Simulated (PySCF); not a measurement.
PySCF input (CCSD(T)/cc-pVDZ):

```python
from pyscf import gto, scf, mp, cc as ccmod

mol = gto.M(
    atom='''
    Si   -0.00208985    0.00098185    0.08026338
    H     0.00076796    1.40657062   -0.39205880
    H     1.23601882   -0.70198617   -0.33410250
    H    -1.20752894   -0.71833034   -0.39752608
    ''',
    basis='cc-pvdz',
    charge=0,
    spin=1,
    verbose=4,
)

mf = scf.UHF(mol)
mf.conv_tol = 1e-10
mf.max_cycle = 100
mf.kernel()
mo, _, stable, _ = mf.stability(return_status=True)
if not stable:
    mf.kernel(mf.make_rdm1(mo, mf.mo_occ))
mp2 = mp.MP2(mf, frozen=5).run()
cc = ccmod.CCSD(mf, frozen=5)
cc.max_cycle = 100
cc.kernel()
et = cc.ccsd_t()
print(f'E(CCSD(T)) = {cc.e_tot + et:.9f}')
```

End of the output:

```
Extra cycle  E= -290.625050982053  delta_E= -6.25e-13  |g|= 1.65e-07  |ddm|= 8.69e-07
converged SCF energy = -290.625050982053  <S^2> = 0.75430163  2S+1 = 2.004297
uhf_internal: lowest eigs of H = [0.43016111 0.43016157 0.44429935]
<class 'pyscf.scf.uhf.UHF'> wavefunction is stable in the internal stability analysis

******** <class 'pyscf.mp.ump2.UMP2'> ********
nocc = (np.int64(4), np.int64(3)), nmo = (28, 28)
frozen orbitals 5
E(UMP2) = -290.719429975496  E_corr = -0.0943789934432363
E(SCS-UMP2) = -290.728152766087  E_corr = -0.103101784033788
E_corr(same-spin) = -0.0117150093439563
E_corr(oppo-spin) = -0.08266398409928

******** <class 'pyscf.cc.uccsd.UCCSD'> ********
CC2 = 0
CCSD nocc = (np.int64(4), np.int64(3)), nmo = (28, 28)
frozen orbitals 5
max_cycle = 100
direct = 0
conv_tol = 1e-07
conv_tol_normt = 1e-06
diis_space = 6
diis_start_cycle = 0
diis_start_energy_diff = 1e+09
Init t2, MP2 energy = -0.0943789934419808
Init E_corr(UCCSD) = -0.0943789934420083
cycle = 1  E_corr(UCCSD) = -0.113727573255065  dE = -0.0193485798  norm(t1,t2) = 0.0524268
cycle = 2  E_corr(UCCSD) = -0.118607257804234  dE = -0.00487968455  norm(t1,t2) = 0.0191747
cycle = 3  E_corr(UCCSD) = -0.121121918783122  dE = -0.00251466098  norm(t1,t2) = 0.00884541
cycle = 4  E_corr(UCCSD) = -0.120996360389027  dE = 0.000125558394  norm(t1,t2) = 0.00213877
cycle = 5  E_corr(UCCSD) = -0.120997373691578  dE = -1.01330255e-06  norm(t1,t2) = 0.000619339
cycle = 6  E_corr(UCCSD) = -0.121002268652473  dE = -4.89496089e-06  norm(t1,t2) = 0.000209627
cycle = 7  E_corr(UCCSD) = -0.121002588495058  dE = -3.19842585e-07  norm(t1,t2) = 7.44064e-05
cycle = 8  E_corr(UCCSD) = -0.121003092158318  dE = -5.0366326e-07  norm(t1,t2) = 1.72731e-05
cycle = 9  E_corr(UCCSD) = -0.121003175098099  dE = -8.29397813e-08  norm(t1,t2) = 6.54036e-06
cycle = 10  E_corr(UCCSD) = -0.121003092128037  dE = 8.29700616e-08  norm(t1,t2) = 1.74007e-06
cycle = 11  E_corr(UCCSD) = -0.121003093682719  dE = -1.55468145e-09  norm(t1,t2) = 5.92383e-07
UCCSD converged
E(UCCSD) = -290.7460540757358  E_corr = -0.1210030936827188
UCCSD(T) correction = -0.00216970151896555
E(CCSD(T)) = -290.748223777
```
